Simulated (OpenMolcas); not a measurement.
# A workflow on [PH2]− (phosphanide)

We compute a series of 9 runs (HF/3-21G, CASSCF(8,6)/3-21G, CASPT2(8,6)/3-21G, CASPT2[IPEA 0](8,6)/3-21G, SC-NEVPT2(8,6)/3-21G, PC-NEVPT2(8,6)/3-21G, MC-PDFT[tPBE](8,6)/3-21G, MRCI(8,6)/3-21G, and more) of [PH2]− (phosphanide). 

The calculation is run with OpenMolcas 26.06.

1 further run of the same task is left out (set aside as unsound or not needed).

### 1 The system as given

[PH2]− has 3 atoms, charge -1, and is taken as a singlet. As SMILES, `[PH2-]`. The P1–H2 distance was set to 2.690 Å, away from the relaxed value. At this shape a bond of the SMILES string is far longer than usual.

Bond lengths: P1–H3 1.345 Å.

### 2 A single-point energy at HF/3-21G (run 1)

mol.xyz

```xyz
3

P      0.892262    -1.577420     0.324972
H      0.105590     0.990220     0.165130
H     -0.211158    -1.980490    -0.330258
```

step1.input

```
* H2P Hartree-Fock

&gateway
 baslib
 $CurrDir
 coord
 mol.xyz
 basis
 3-21G
 group
 NoSym

&seward

&scf
 charge
 -1
 prorbitals
 1 1
```

The basis set 3-21G is read from a file made from the Basis Set Exchange's data (not shown).

Run with:

```bash
$ export MOLCAS_MEM=1860
$ pymolcas step1.input > step1.log
```

Output:

```text
--- Start Module: gateway ---
[...]
--- Stop Module: gateway /rc=_RC_ALL_IS_WELL_ ---
--- Start Module: seward ---
[...]
      Basis functions           17
--- Stop Module: seward /rc=_RC_ALL_IS_WELL_ ---
--- Start Module: scf ---
[...]
       Convergence after  12 Iterations
[...]
::    Total SCF energy                               -339.9932648813
[...]
      Total spin, S                                     0.0000000000
[...]
      Total electronic charge=   18.000000
      Total            charge=   -1.000000
[...]
      Dipole Moment (debye):
      Origin of the operator (angstrom)=    0.8345   -1.5113    0.3001
                   X=  6.7913E-01               Y= -4.7433E+00               Z= -1.3396E-01           Total=  4.7935E+00
      Center of Charge (angstrom)
[...]
--- Stop Module: scf /rc=_RC_ALL_IS_WELL_ ---
[...]
```

It took 1.5 s on 1 thread of Arm Neoverse V2, shared host; peak memory 0.37 GiB.

### 3 A single-point energy at CASSCF(8,6)/3-21G (run 2)

mol.xyz is that of step 2.

step2.inp

```
&GATEWAY
BasLib
$CurrDir
Coord
mol.xyz
Basis
3-21G
Group
NoSym
&SEWARD
&RASSCF
FileOrb
$CurrDir/step1.ScfOrb
Spin
1
Nactel
8 0 0
Inactive
5
Ras2
6
OrbListing
Nothing
OrbAppear
Compact
```

The basis set 3-21G is read from a file made from the Basis Set Exchange's data (not shown).

Run with:

```bash
$ export MOLCAS_MEM=1860
$ pymolcas step2.inp > step2.log
```

Output:

```text
--- Start Module: gateway ---
[...]
--- Stop Module: gateway /rc=_RC_ALL_IS_WELL_ ---
--- Start Module: seward ---
[...]
      Basis functions           17
--- Stop Module: seward /rc=_RC_ALL_IS_WELL_ ---
--- Start Module: rasscf ---
[...]
      Number of active orbitals                  6
[...]
      Spin quantum number                      0.0
[...]
      Active orbitals                            6
[...]
      Number of CSFs                           105
[...]
      Number of root(s) required                 1
[...]
      Convergence after 12 iterations
[...]
      printout of CI-coefficients larger than  0.05 for root  1
      energy=    -340.062500
      conf/sym  111111     Coeff  Weight
             1  222200  -0.91868 0.84398
            31  220220   0.37584 0.14125
            52  202202   0.09863 0.00973
      Natural orbitals and occupation numbers for root  1
      sym 1:   1.996629   1.976573   1.712810   1.998399   0.290204   0.025386
      ************************************************************************************************************************
      *                                                    Final results                                                     *
[...]
::    RASSCF root number  1 Total energy:   -340.06249999
[...]
      Total electronic charge=   18.000000
      Total            charge=   -1.000000
[...]
      Dipole Moment (debye):
      Origin of the operator (angstrom)=    0.8345   -1.5113    0.3001
                   X= -2.4666E-01               Y= -1.6807E+00               Z= -3.1768E-01           Total=  1.7282E+00
      Center of Charge (angstrom)
[...]
--- Stop Module: rasscf /rc=_RC_ALL_IS_WELL_ ---
[...]
```

Wall time 1.9 s (1 thread of Arm Neoverse V2, shared host); peak memory 0.37 GiB.

Run 3 isn't shown in full; the table further down has it.

### 4 The energy at CASPT2[IPEA 0](8,6)/3-21G (run 4)

mol.xyz is that of step 3.

step4.input

```
>>> EXPORT MOLCAS_PRINT=2

&GATEWAY
 BasLib
 $CurrDir
 Coord
 mol.xyz
 Basis
 3-21G
 Group
 NoSym

&SEWARD

&RASSCF
 FileOrb
 $CurrDir/step2.RasOrb
 Spin
 1
 Nactel
 8 0 0
 Inactive
 5
 Ras2
 6
 OrbListing
 Nothing
 OrbAppear
 Compact

&CASPT2
 IPEA
 0
 Imaginary
 0.1
 Frozen
 5
```

The basis set 3-21G is read from a file made from the Basis Set Exchange's data (not shown).

Run with:

```bash
$ export MOLCAS_MEM=1860
$ pymolcas step4.input > step4.log
```

Output:

```text
--- Start Module: gateway ---
[...]
--- Stop Module: gateway /rc=_RC_ALL_IS_WELL_ ---
[...]
      Basis functions           17
[...]
--- Start Module: rasscf ---
[...]
      Number of active orbitals                  6
[...]
      Spin quantum number                      0.0
[...]
      Active orbitals                            6
[...]
      Number of CSFs                           105
[...]
      Number of root(s) required                 1
[...]
      Convergence after  4 iterations
[...]
      printout of CI-coefficients larger than  0.05 for root  1
      energy=    -340.062500
      conf/sym  111111     Coeff  Weight
             1  222200  -0.91868 0.84397
            31  220220   0.37584 0.14126
            52  202202   0.09863 0.00973
      Natural orbitals and occupation numbers for root  1
      sym 1:   1.996629   1.976573   1.712809   1.998399   0.290204   0.025386
      ************************************************************************************************************************
      *                                                    Final results                                                     *
[...]
::    RASSCF root number  1 Total energy:   -340.06249999
[...]
      Total electronic charge=   18.000000
      Total            charge=   -1.000000
[...]
      Dipole Moment (debye):
      Origin of the operator (angstrom)=    0.8345   -1.5113    0.3001
                   X= -2.4666E-01               Y= -1.6807E+00               Z= -3.1767E-01           Total=  1.7282E+00
      Center of Charge (angstrom)
[...]
--- Stop Module: rasscf /rc=_RC_ALL_IS_WELL_ ---
--- Start Module: caspt2 ---
[...]
      E2 (Variational):          -0.0294446972
      Total energy:            -340.0919446869
[...]
      Reference weight:           0.98547
[...]
::    CASPT2 Root  1     Total energy:   -340.09194469
[...]
```

Wall time 1.7 s (1 thread of Arm Neoverse V2, shared host); peak memory 0.37 GiB.

Runs 5 to 8 aren't shown in full; the table further down has their settings and results.

### 5 The energy at MRACPF(8,6)/3-21G (run 9)

mol.xyz is that of step 4.

step9.inp

```
&GATEWAY
  BasLib
  $CurrDir
  Coord
  mol.xyz
  Basis
  3-21G
  Group
  NoSym

&SEWARD

&RASSCF
  FileOrb
  $CurrDir/step2.RasOrb
  Spin
  1
  Nactel
  8 0 0
  Inactive
  5
  Ras2
  6
  OrbListing
  Nothing
  OrbAppear
  Compact

&MOTRA
  LumOrb
  Frozen
  5

&GUGA
  Electrons
  8
  Spin
  1
  Inactive
  0
  Active
  6
  CIAll
  1

&MRCI
  ACPF
```

The basis set 3-21G is read from a file made from the Basis Set Exchange's data (not shown).

Run with:

```bash
$ export MOLCAS_MEM=1860
$ pymolcas step9.inp > step9.log
```

Output:

```text
--- Start Module: gateway ---
[...]
--- Stop Module: gateway /rc=_RC_ALL_IS_WELL_ ---
[...]
      Basis functions           17
[...]
      Number of active orbitals                  6
[...]
      Spin quantum number                      0.0
[...]
      Active orbitals                            6
[...]
      Number of CSFs                           105
[...]
      Number of root(s) required                 1
[...]
      Convergence after  4 iterations
[...]
      printout of CI-coefficients larger than  0.05 for root  1
      energy=    -340.062500
      conf/sym  111111     Coeff  Weight
             1  222200  -0.91868 0.84397
            31  220220   0.37584 0.14126
            52  202202   0.09863 0.00973
      Natural orbitals and occupation numbers for root  1
      sym 1:   1.996629   1.976573   1.712809   1.998399   0.290204   0.025386
      ************************************************************************************************************************
      *                                                    Final results                                                     *
[...]
::    RASSCF root number  1 Total energy:   -340.06249999
[...]
      Dipole Moment (debye):
      Origin of the operator (angstrom)=    0.8345   -1.5113    0.3001
                   X= -2.4666E-01               Y= -1.6807E+00               Z= -3.1767E-01           Total=  1.7282E+00
      Center of Charge (angstrom)
[...]
--- Start Module: guga ---
[...]
--- Start Module: mrci ---
[...]
       USE THE DEFAULT ACPF G-VALUE GFAC=  0.25000000000000000
[...]
    MR ACPF CALCULATION.
[...]
            REFERENCE CI ENERGY:  -340.06249999
[...]
        ACPF CORRELATION ENERGY:    -0.03576122
                    ACPF ENERGY:  -340.09826121
[...]
      Total electronic charge=   18.000000
      Total            charge=   -1.000000
[...]
  ACPF State   1     Total energy:   -340.09826121
[...]
```

It took 1.9 s on 1 thread of Arm Neoverse V2, shared host; peak memory 0.37 GiB.

### 6 The series

```
run                      level   active rule  inactive  energy (Eh)  wall time
  1                   HF/3-21G             –         –  -339.993265      1.5 s
  2          CASSCF(8,6)/3-21G  full valence         5  -340.062500      1.9 s
  3          CASPT2(8,6)/3-21G  full valence         5  -340.091377      1.7 s
  4  CASPT2[IPEA 0](8,6)/3-21G  full valence         5  -340.091945      1.7 s
  5       SC-NEVPT2(8,6)/3-21G  full valence         5  -340.088116      1.7 s
  6       PC-NEVPT2(8,6)/3-21G  full valence         5  -340.088556      1.7 s
  7   MC-PDFT[tPBE](8,6)/3-21G  full valence         5  -340.496379      1.8 s
  8            MRCI(8,6)/3-21G  full valence         5  -340.097698      1.9 s
  9          MRACPF(8,6)/3-21G  full valence         5  -340.098261      1.9 s
```

### 7 Summary of results

| quantity | value |
| --- | --- |
| run 9, MRACPF(8,6)/3-21G: total energy | -340.09826 Eh |

What this shows: Below the HF energy at the same shape and in the same basis (3-21G): CASSCF(8,6) -69.2 mEh; CASPT2(8,6) -98.1 mEh; CASPT2[IPEA 0](8,6) -98.7 mEh; SC-NEVPT2(8,6) -94.9 mEh; PC-NEVPT2(8,6) -95.3 mEh; MRCI(8,6) -104.4 mEh. Active-space methods hold only the correlation inside their space unless a perturbation or CI step follows. All runs together took 16 s, the longest 1.9 s.
